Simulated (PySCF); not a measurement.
**One shape, several levels: NH3 (ammonia)**

Wanted: a comparison of 5 runs (BCCD(T)/6-31G, CCSDT(Q)/6-31G, CCSDTQ/6-31G, NEVPT2(2,2)/6-31G, QCISD(T)/6-31G) of NH3 (ammonia). The job is set up through a Python script.

The calculation is run with PySCF 2.14.0.

5 further runs of the same task are left out: 5 set aside as unsound or not needed.

## 1. The molecule

NH3: 4 atoms, total charge 0, spin state singlet. As SMILES, `N`. Geometry: relaxed at PBE0-D4/def2-TZVP.

Bond lengths: N1–H2 1.013 Å, N1–H3 1.013 Å, N1–H4 1.013 Å. Angles: H2–N1–H3 107.1°, H2–N1–H4 107.1°, H3–N1–H4 107.1°.

## 2. The energy at BCCD(T)/6-31G (run 1)

Contents of job.py:

```python
from pyscf import gto, cc
from pyscf.cc.bccd import bccd_kernel_

mol = gto.Mole()
mol.atom = '''
N     -0.069910     0.249470     0.110930
H      0.490470    -0.301820     0.749180
H     -0.887480    -0.301940    -0.118910
H      0.466920     0.354280    -0.741200
'''
mol.max_memory = 1860
mol.basis = '6-31g'
mol.spin = 0
mol.charge = 0
mol.verbose = 3
mol.build()

mf = mol.RHF()
mf.conv_tol = 1e-10
mf.kernel()
if not mf.converged:
    mf = mf.newton().run(mf.mo_coeff, mf.mo_occ)

mycc = cc.CCSD(mf, frozen=1).run()
mycc = bccd_kernel_(mycc, diis=True)
e_t = mycc.ccsd_t()
etot = mycc.e_tot + e_t
print('Final energy', etot)
```

Command:

```console
$ OMP_NUM_THREADS=1 python job.py
```

The log of the run:

```text
converged SCF energy = -56.1613571097885
E(CCSD) = -56.28997252153039  E_corr = -0.1286154117418941
BCCD loop starts.

[... 21 lines left out ...]
CCSD converged
[... 20 lines left out ...]
CCSD converged
[... 18 lines left out ...]
CCSD converged
[... 3 lines left out ...]
Final energy -56.29138424253508
```

It took 1.1 s on 1 thread of Arm Neoverse V1, shared host; peak memory 0.12 GiB.

## 3. The energy at CCSDT(Q)/6-31G (run 2)

Contents of input.py:

```python
# N
from pyscf import gto, scf, cc

mol = gto.Mole()
mol.atom = [
    ('N', (-0.069910, 0.249470, 0.110930)),
    ('H', (0.490470, -0.301820, 0.749180)),
    ('H', (-0.887480, -0.301940, -0.118910)),
    ('H', (0.466920, 0.354280, -0.741200)),
]
mol.verbose = 4
mol.basis = '6-31g'
mol.spin = 0
mol.max_memory = 1860
mol.build()

mf = scf.RHF(mol)
mf.conv_tol = 1e-10
mf.kernel()
if not mf.converged:
    mf = mf.newton().run(mf.mo_coeff, mf.mo_occ)

mycc = cc.CCSDT(mf, frozen=1)
mycc.kernel()
e_bracket, e_q = mycc.ccsdt_q()
energy = mycc.e_tot + e_q
print(f'total energy: {energy:.8f} hartree')
```

Command:

```console
$ OMP_NUM_THREADS=1 python input.py
```

The log of the run:

```text
PySCF version 2.14.0

[... 71 lines left out ...]
WARN: A large `blksize` is being used, which may cause large memory consumption
[... 7 lines left out ...]
WARN: A large `blksize_oooo` is being used, which may cause large memory consumption
[... 23 lines left out ...]
RCCSDT converged
[... 5 lines left out ...]
total energy: -56.29181960 hartree
```

Wall time 1.1 s (1 thread of Arm Neoverse V1, shared host); peak memory 0.11 GiB.

## 4. The energy at CCSDTQ/6-31G (run 3)

Contents of calc.py:

```python
from pyscf import gto, cc

molecule = gto.Mole()
molecule.atom = '''
N     -0.132111     0.471430     0.209627
H      0.926854    -0.570357     1.415745
H     -1.677094    -0.570584    -0.224707
H      0.882351     0.669492    -1.400665
'''
molecule.basis = '6-31g'
molecule.max_memory = 1860
molecule.spin = 0
molecule.verbose = 4
molecule.unit = 'bohr'
molecule.build()

myscf = molecule.RHF()
myscf.conv_tol = 1e-10
myscf.kernel()
if not myscf.converged:
    myscf = myscf.newton().run(myscf.mo_coeff, myscf.mo_occ)

mycc = cc.CCSDTQ(myscf, frozen=1)
mycc.kernel()
energy = mycc.e_tot
print('E = %.10f Eh' % energy)
```

Command:

```console
$ OMP_NUM_THREADS=1 python calc.py
```

The log of the run:

```text
PySCF version 2.14.0

[... 54 lines left out ...]
converged SCF energy = -56.1613571116493
[... 16 lines left out ...]
WARN: A large `blksize` is being used, which may cause large memory consumption
[... 6 lines left out ...]
Init t2, MP2 energy = -56.277149011372  E_corr(MP2) -0.115791899722
[... 12 lines left out ...]
RCCSDTQ converged
[... 3 lines left out ...]
E = -56.2918067411 Eh
```

Wall time 44 s (1 thread of Arm Neoverse V1, shared host); peak memory 0.26 GiB.

Run 4 isn't shown in full; the table further down has it.

## 5. The energy at QCISD(T)/6-31G (run 5)

Contents of input.py:

```python
from pyscf import gto, cc

mol = gto.M(
    atom='N -0.069910 0.249470 0.110930; H 0.490470 -0.301820 0.749180; H -0.887480 -0.301940 -0.118910; H 0.466920 0.354280 -0.741200',
    max_memory=1860,
    verbose=3,
    basis='6-31g',
    spin=0,
    charge=0,
)

myscf = mol.RHF()
myscf.conv_tol = 1e-10
myscf.kernel()
if not myscf.converged:
    myscf = myscf.newton().run(myscf.mo_coeff, myscf.mo_occ)

mycc = cc.QCISD(myscf, frozen=1)
mycc.kernel()
e_t = mycc.qcisd_t()
energy = mycc.e_tot + e_t
print('E = %.10f Eh' % energy)
```

Command:

```console
$ OMP_NUM_THREADS=1 python input.py
```

The log of the run:

```text
converged SCF energy = -56.1613571097885
E(QCISD) = -56.29006433856001  E_corr = -0.1287072287715207
QCISD(T) correction = -0.00136064533342273
E = -56.2914249839 Eh
```

Run time: 0.89 s. Hardware: 1 thread of Arm Neoverse V1, shared host; peak memory 0.12 GiB.

## 6. The series

| run | level | frozen core orbitals | active selection | energy (Eh) | correlation energy (mEh) | wall time |
| --- | --- | --- | --- | --- | --- | --- |
| 1 | BCCD(T)/6-31G | 1 | – | -56.291384 | -130.0 | 1.1 s |
| 2 | CCSDT(Q)/6-31G | 1 | – | -56.291820 | -130.5 | 1.1 s |
| 3 | CCSDTQ/6-31G | 1 | – | -56.291807 | -130.4 | 44 s |
| 4 | NEVPT2(2,2)/6-31G | – | mp2 natural orbitals | -56.280763 | – | 1.1 s |
| 5 | QCISD(T)/6-31G | 1 | – | -56.291425 | -130.1 | 0.89 s |

## 7. Results

| quantity | value |
| --- | --- |
| run 5: total energy | -56.29142 Eh |
| run 5: dipole moment (Hartree–Fock density) | 2.30 D |
| run 5: HOMO energy (Hartree–Fock orbitals) | -11.26 eV |
| run 5: LUMO energy (Hartree–Fock orbitals) | 5.87 eV |
| run 5: HOMO–LUMO gap (Hartree–Fock orbitals) | 17.13 eV |
| run 5: correlation energy (1 core orbital frozen) | -130.1 mEh |
| run 5: (T) correction | -1.36 mEh |
| run 5: T1 diagnostic | 0.006 |

All runs together took 48 s, the longest 44 s.
